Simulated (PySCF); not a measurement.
Identify the unknown among the candidates.

All candidates are C5H7Cl.

- UV, first state: lowest singlet excitation: 6.09 eV (203 nm, f = 0.002) [TDDFT B3LYP/def2-SVPD]
- Rotational structure: rotational constants A, B, C: 7.284, 1.902, 1.558 GHz [GFN2-xTB]
- Polarisability: 71.4 au [B3LYP/def2-SVPD]
- Dipole: 1.91 D [B3LYP/def2-SVPD]
- UV, strongest line: among the 8 lowest singlet transitions: S2 at 6.42 eV (193 nm, f = 0.226) [TDDFT B3LYP/def2-SVPD]
- Triplet: lowest triplet excitation (Tamm–Dancoff): 4.19 eV [TDA B3LYP/def2-SVPD]

Gas-phase values; electronic properties from PySCF, density fitting. Levels stand in brackets. One conformer (not necessarily the lowest) at the GFN2-xTB geometry, without solvent, vibrations or thermal averaging.

**Question.** Which candidate is it?
A. `C[C@]1(Cl)C=CC1`
B. `ClC1=CCCC1`
C. `ClC[C@@H]1[C@H]2C[C@@H]12`

**Answer.** B. It is `ClC1=CCCC1`. Numbering: `[Cl:1][C:2]1=[CH:3][CH2:4][CH2:5][CH2:6]1`. Its formula, C5H7Cl, gives 2 degrees of unsaturation: 1 ring and 1 π bond in the structure found. By its constants the optimised geometry is an asymmetric top.

The others, at the same levels:
- `ClC[C@@H]1[C@H]2C[C@@H]12` fails: its computed lowest singlet excitation is 6.65 eV (186 nm, f = 0.002) (against 6.09 eV), lowest triplet excitation (Tamm–Dancoff) is 6.33 eV (against 4.19 eV) and strongest line among the 8 lowest singlet transitions is S5 at 7.29 eV (170 nm, f = 0.039) (against S2 at 6.42 eV).
- `C[C@]1(Cl)C=CC1` fails: its computed lowest singlet excitation is 6.25 eV (198 nm, f = 0.039) (against 6.09 eV), strongest line among the 8 lowest singlet transitions is S3 at 6.83 eV (182 nm, f = 0.087) (against S2 at 6.42 eV) and rotational constant A is 4.493 GHz (against 7.284 GHz).

Each candidate is one conformer, not necessarily the lowest. The conformers computed, where there is a choice (atom-mapped SMILES and torsion angles):
- `[Cl:1][CH2:2][C@@H:3]1[C@H:4]2[CH2:5][C@@H:6]12`: Cl1–C2–C3–C4 -84°

The conformers of `ClC1=CCCC1` aren't listed.

Time and hardware: 3 timed runs behind this (TDDFT B3LYP/def2-SVPD; inputs of 13 atoms) took 18 to 35 s of wall time each, on one thread of AMD EPYC 7R13 (where recorded). Some hosts were shared with other jobs, which can slow a run.
